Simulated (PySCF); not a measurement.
Isomers of C4H2N2. Computed with PBE0-D3(BJ)/def2-SVP geometry optimisation, gas phase in PySCF 2.14.0. One conformer each; no zero-point energy, no entropy. No frequencies were run at this level. Point groups hold within 0.08 Å.

Problem. Order them by energy at this level, lowest first, and give relative energies in kcal/mol.
A. `N#C/C=C/C#N` (fumaronitrile)
B. `[H]/N=C(\C#C)C#N`
C. `C=C(C#N)C#N`
D. `[H]/N=C/C#CC#N`
E. `N#C/C=C\C#N` (maleonitrile)

Solution. A (0.0), E (0.8), C (4.1), D (30.8), B (37.3).

As drawn, the lowest has a C=C bond outside aromatic rings, which the highest lacks; the highest has a C≡C bond, a C=N bond and an N–H bond, which the lowest lacks. Neighbours under 2.5 kcal/mol apart (N#C/C=C/C#N and N#C/C=C\C#N) can change places with a better method, another conformer or zero-point energy. N#C/C=C/C#N and N#C/C=C\C#N are stereoisomers, 0.8 kcal/mol apart in the conformers taken.

| SMILES | E (Eh) | E rel (kcal/mol) | dipole (D) | point group | A, B, C (MHz) |
| --- | --- | --- | --- | --- | --- |
| N#C/C=C/C#N | -262.56282 | 0.0 | 0.01 | C2h | 46625, 1481, 1436 |
| N#C/C=C\C#N | -262.56153 | 0.8 | 5.14 | C2v | 7575, 2584, 1927 |
| C=C(C#N)C#N | -262.55624 | 4.1 | 4.22 | C2v | 6557, 2882, 2002 |
| [H]/N=C/C#CC#N | -262.51367 | 30.8 | 4.73 | Cs | 52044, 1349, 1315 |
| [H]/N=C(\C#C)C#N | -262.50342 | 37.3 | 4.70 | Cs | 6498, 2904, 2007 |

Problem. As an exercise, what shares would exp(−E/RT) give at 1000 K from these electronic energies alone (no entropy, no degeneracies)?

Solution. RT = 1.987 kcal/mol: N#C/C=C/C#N 55.8 %, N#C/C=C\C#N 37.2 %, C=C(C#N)C#N 7.0 %, [H]/N=C/C#CC#N under 0.1 %, [H]/N=C(\C#C)C#N under 0.1 %.

Timing: 5 timed runs behind this (PBE0-D3(BJ)/def2-SVP geometry optimisation; inputs of 8 atoms) took 12 to 32 s of wall time each (median 20 s), on one thread of Intel Xeon Platinum 8259CL (where recorded). Some hosts were shared with other jobs, which can slow a run.
